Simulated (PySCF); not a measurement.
Molecule: butylamine (CCCCN, C4H11N).

Molfile (atoms numbered from 1):
```
C4H11N
     RDKit          3D

 16 15  0  0  0  0  0  0  0  0999 V2000
    2.3704   -0.2146    0.0497 C   0  0  0  0  0  0  0  0  0  0  0  0
    0.9325   -0.6985   -0.0512 C   0  0  0  0  0  0  0  0  0  0  0  0
   -0.0855    0.3358    0.4061 C   0  0  0  0  0  0  0  0  0  0  0  0
   -1.5270   -0.1272    0.2793 C   0  0  0  0  0  0  0  0  0  0  0  0
   -2.4434    0.8811    0.7753 N   0  0  0  0  0  0  0  0  0  0  0  0
    2.6281    0.0564    1.0861 H   0  0  0  0  0  0  0  0  0  0  0  0
    3.0837   -0.9851   -0.2803 H   0  0  0  0  0  0  0  0  0  0  0  0
    2.5352    0.6799   -0.5725 H   0  0  0  0  0  0  0  0  0  0  0  0
    0.8088   -1.6175    0.5490 H   0  0  0  0  0  0  0  0  0  0  0  0
    0.7132   -0.9920   -1.0933 H   0  0  0  0  0  0  0  0  0  0  0  0
    0.0979    0.6165    1.4574 H   0  0  0  0  0  0  0  0  0  0  0  0
    0.0487    1.2640   -0.1815 H   0  0  0  0  0  0  0  0  0  0  0  0
   -1.7094   -0.4343   -0.7749 H   0  0  0  0  0  0  0  0  0  0  0  0
   -1.6606   -1.0416    0.8843 H   0  0  0  0  0  0  0  0  0  0  0  0
   -2.3850    1.7188    0.1977 H   0  0  0  0  0  0  0  0  0  0  0  0
   -3.4056    0.5577    0.7035 H   0  0  0  0  0  0  0  0  0  0  0  0
  1  2  1  0
  2  3  1  0
  3  4  1  0
  4  5  1  0
  1  6  1  0
  1  7  1  0
  1  8  1  0
  2  9  1  0
  2 10  1  0
  3 11  1  0
  3 12  1  0
  4 13  1  0
  4 14  1  0
  5 15  1  0
  5 16  1  0
M  END
```

Geometry PBE0-D3(BJ)/def2-SVP throughout; GIAO in PySCF 2.14.0 with density-fitted response routines, gas phase, one conformer, non-relativistic; equivalent atoms averaged; basis pcSseg-1.

For orientation, B97-2 gives these shifts δ (against TMS, NH3 at the same level): C4 47.3, C2 24.3, C1 17.1, N5 37.1, H13/H14 2.63, H11/H12 1.24, H6/H7/H8 1.03, H9/H10 1.12, H15/H16 0.21 ppm.

A run gave: C4 46.7, C2 23.3, C1 16.7, N5 34.7, H13/H14 2.57, H11/H12 1.22, H6/H7/H8 1.02, H9/H10 1.06, H15/H16 0.20 ppm (shifts δ (against TMS, NH3 at the same level)).

**Question.** Which functional was used in that run?
A. LDA
B. HF
C. KT3
D. WP04
E. wB97X-D

**Answer.** E. C4 tells them apart best: wB97X-D gives 46.7, WP04 gives 48.8, KT3 gives 49.3, LDA gives 50.5, HF gives 42.0 ppm.

Wall-clock times with 16 atoms in the input: HF/pcSseg-1 NMR shielding, 8.7 s; B97-2/pcSseg-1 NMR shielding, 11 s; WP04/pcSseg-1 NMR shielding, 11 s; wB97X-D/pcSseg-1 NMR shielding, 14 s; LDA/pcSseg-1 NMR shielding, 23 s; KT3/pcSseg-1 NMR shielding, 29 s. They ran on one thread of Arm Neoverse V1 (where recorded). This isn't a like-for-like benchmark. Some hosts were shared with other jobs, which can slow a run.
